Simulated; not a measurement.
We consider antifluorite Na2Se, described by G0W0@PBEsol (hard PAW, contour deformation).

The cell has the measured lattice parameters. Conventional cell: a = 6.8090 Å, b = 6.8090 Å, c = 6.8090 Å, α = 90.00°, β = 90.00°, γ = 90.00°.

The quasiparticle gap at Γ at a fixed k mesh 2×2×2:

```json
[
 {"response cutoff": "150 eV, 605 empty bands", "value (eV)": "3.106"},
 {"response cutoff": "200 eV, 931 empty bands", "value (eV)": "3.132"},
 {"response cutoff": "250 eV, 1301 empty bands", "value (eV)": "3.148"},
 {"response cutoff": "300 eV, 1711 empty bands", "value (eV)": "3.157"}
]
```

Task: Taking the value to converge with the response cutoff E as E^(−3/2), extrapolate from the last two rows.

Result: With y = y∞ + c/w and weights w = 3953 and 5196 for the last two rows, y∞ = (w2 y2 − w1 y1)/(w2 − w1) = (5196 × 3.157 − 3953 × 3.148)/1243 = 3.186 eV, which lies 0.029 beyond the last row. Successive pairs of rows give 3.180, 3.188, 3.186. The limit also hangs on the law assumed, so its last digits aren't firm.

The other settings are not extrapolated, so this is the limit in one setting alone.

Spin–orbit coupling is not included.
